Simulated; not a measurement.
Input file:

```yaml
crystal:
  periodic: [false, false, false]
  atoms:
    - {symbol: Si, position_ang: [0.000000, 0.000000, 0.000000]}
    - {symbol: Se, position_ang: [0.000000, 0.000000, 2.061700]}
basis:
  gaussian: {orbitals: cc-pVDZ}
magnetization: {spin_polarized: true, initial_magnetization: 0}
correlation: {method: ccsd, electrons: all}
output: {forces: true}
```

```sh
$ dft run in.yaml --threads 1 --pin off --events-out ev --progress --plain --max-ram 2393MiB
```

Problem. Roughly how long does this take on 1 thread of Arm Neoverse V1, shared host, and how much host memory?

Solution. 23 s wall and 0.26 GiB.

```
513 factors; integrals over basis functions are off by at most 7.9e-4 eV
mean field evaluation 1: about -73163.9328 eV, gradient 1.1e1 eV
mean field evaluation 2: about -73163.9358 eV, gradient 1.1e1 eV
mean field evaluation 4: about -73164.9296 eV, gradient 8.0e-1 eV
mean field evaluation 8: about -73164.9390 eV, gradient 4.8e-5 eV
mean field evaluation 16: about -73164.9353 eV, gradient 4.1e-2 eV
mean field evaluation 32: about -73164.9377 eV, gradient 1.1e-1 eV
mean field evaluation 64: about -73162.1365 eV, gradient 2.3e-3 eV
mean field evaluation 96: about -73160.8675 eV, gradient 3.1e-2 eV
mean field evaluation 128: about -73162.1372 eV, gradient 3.6e-2 eV
mean field evaluation 160: about -73161.3812 eV, gradient 5.5e0 eV
mean field evaluation 192: about -73161.7046 eV, gradient 2.5e-2 eV
mean field -73164.93897758 eV, -2688.7619144492 hartree, gradient 8.2e-7 eV, S^2 0.000000; 8 other end points of the search recorded, 0 dependent functions left out
determinant -73164.93897758 eV, -2688.7619144492 hartree, with singles and doubles -73171.37183345 eV, -2688.9983175422 hartree
determinant -73162.13653299 eV, -2688.6589265101 hartree, with singles and doubles -73167.69228412 eV, -2688.8630965981 hartree
determinant -73161.70831687 eV, -2688.6431898581 hartree, with singles and doubles -73167.74099298 eV, -2688.8648866160 hartree
reference -73164.93897758 eV, -2688.7619144492 hartree; 24, 24 occupied and 21, 21 virtual orbitals, 513 factors
second order -5.96522276 eV of doubles, -0.00000000 eV of singles
cycle   1  -6.43238116 eV  change    4.7e-4 eV  update   5.1e-4
cycle   2  -6.43261943 eV  change   -2.4e-4 eV  update   2.7e-4
cycle   3  -6.43239595 eV  change    2.2e-4 eV  update   1.2e-4
cycle   4  -6.43239464 eV  change    1.3e-6 eV  update   3.7e-5
cycle   5  -6.43243650 eV  change   -4.2e-5 eV  update   1.4e-5
cycle   6  -6.43244867 eV  change   -1.2e-5 eV  update   2.4e-6
cycle   7  -6.43244859 eV  change    7.4e-8 eV  update   5.6e-7
cycle   8  -6.43244856 eV  change    3.0e-8 eV  update   1.9e-7
the calculation of the forces begins
Total energy: -73171.37142614 eV, -2688.9983025737 hartree
Atom 0 at     0.000000     0.000000     0.000000 Å, force     0.000000     0.000000    -0.606835 eV/Å
Atom 1 at     0.000000     0.000000     2.061700 Å, force    -0.000000    -0.000000     0.606835 eV/Å
Dipole moment:    -0.000000    -0.000000    -0.251289 e Å
```

Forces (eV/Å):
```
Si   0.000  0.000 -0.607
Se   0.000  0.000  0.607
```
